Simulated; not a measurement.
## Cs₂SnI₆ (Fm-3m, No. 225)

Method: r²SCAN+rVV10 (plane waves, PAW).

Settings: plane-wave cutoff 560 eV, 6×6×6 k mesh, Fermi–Dirac smearing 0.01 eV, scalar-relativistic PAW data made under PBE.

Cell: relaxed at this level.

- band gap = 0.26 eV
- lattice parameter a = 11.612 Å

Spin–orbit coupling is not included; it can close the smallest gap of 0.26 eV.

The computed numbers hold no vibrational or temperature effects.

The result took roughly 2.8 core-minutes.
